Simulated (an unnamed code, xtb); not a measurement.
C3H8FO+: which of two structures lies lower

Structure I is `C[C@H]([OH2+])CF`, a singlet and structure II is a singlet given by its coordinates. Both are isolated ions in the gas phase, relaxed with BLYP-D3(BJ)/def2-SVP; the shapes shown needn't be the lowest conformers.

I (Å):

```xyz
13

C    -1.7920   -0.0970   -0.7252
C    -0.8454    0.8427   -0.0246
C    -0.2062    1.9456   -0.8645
F     0.2885    2.9021    0.0511
O    -1.6670    1.7129    1.0183
H    -2.5867    0.4477   -1.2691
H    -2.2451   -0.8238   -0.0239
H    -1.2027   -0.6843   -1.4606
H    -0.0896    0.3345    0.6049
H    -1.8676    1.2435    1.8640
H    -1.0738    2.5066    1.1965
H     0.6332    1.5340   -1.4595
H    -0.9396    2.4452   -1.5294
```

II (Å):

```xyz
13

C     0.5982    1.8958   -1.7579
C    -0.6430    1.8665   -0.8434
C    -1.0692    0.4925   -0.4092
F    -1.2166   -0.3966   -1.3955
O     0.1650   -0.0970    0.4834
H     0.7897    2.9323   -2.0912
H     1.5265    1.5725   -1.2344
H     0.4595    1.2658   -2.6564
H    -1.5300    2.2743   -1.3769
H    -0.5189    2.4924    0.0638
H    -1.8874    0.4155    0.3324
H     1.0285    0.0662    0.0210
H     0.0797   -1.0701    0.6499
```

Close contacts (Å): C1–C2 1.54, C2–C3 1.50, C3–F4 1.34, C3–O5 1.63, C1–H6 1.11, C1–H7 1.11, C1–H8 1.11, C2–H9 1.11, C2–H10 1.11, C3–H11 1.11, O5–H12 0.99, O5–H13 0.99.

Energies in hartree; the thermal terms are from BLYP-D3(BJ)/def2-SVP harmonic frequencies (ideal gas, rigid rotor, one conformer each, 298.15 K, 1 atm) and include the zero-point energy:

```
                              I           II
E, CCSD(T)/def2-SVP  −292.926690  −292.925599
    E, MP2/def2-SVP  −292.855044  −292.854851
  E, MP2/def2-TZVPP  −293.411803  −293.411001
  zero-point energy     0.109486     0.108642
       H(298 K) − E     0.116709     0.116292
       G(298 K) − E     0.080371     0.078916
```

Correct the CCSD(T) difference for the basis set by the MP2 change, then work out ΔE, ΔE₀, ΔH and ΔG for I → II in kJ/mol (1 Eh = 2625.50 kJ/mol) and the equilibrium ratio [II]/[I].

1. Differences II − I: CCSD(T) +0.001091, MP2 in the small set +0.000193, MP2 in the large set +0.000802 Eh.
2. ΔE = +0.001091 + (+0.000802 − (+0.000193)) = +0.001700 Eh = +4.46 kJ/mol.
3. ΔE₀ = ΔE + ΔZPE = +0.001700 + (−0.000844) Eh = +2.25 kJ/mol.
4. ΔH = ΔE + (−0.000417) Eh = +3.37 kJ/mol.
5. ΔG = ΔE + (−0.001455) Eh = +0.64 kJ/mol, so ΔS = (ΔH − ΔG)/T = +9.1 J/(mol K).
6. kT = 0.9442 mEh, so K = [II]/[I] = exp(−ΔG/kT) = exp(−0.26) ≈ 0.77.

The two are too close for this level to say which is favoured. An error of 4 kJ/mol in ΔG would change K by a factor of 5. Mirror images and further conformers aren't counted.

Other levels gave ΔE = +11.6 (GFN2-xTB); +5.3 (HF/STO-3G, GFN2-xTB geometries); +1.8 (r2SCAN-D4/def2-SVP, GFN2-xTB geometries); +0.2 (BLYP-D3(BJ)/def2-SVP); +5.8 (HF/def2-SVP); +0.5 (MP2/def2-SVP); +2.9 (CCSD(T)/def2-SVP) kJ/mol. The correlated steps freeze 5 core orbitals. Programs: unnamed code, xtb 6.7.1.

Wall times with 13 atoms in the input: unnamed code (12 runs), 0.14 to 91 s each. They ran on 2 threads of Arm Neoverse V1. The hosts were shared, so the times are rough. The unnamed code was a development build.
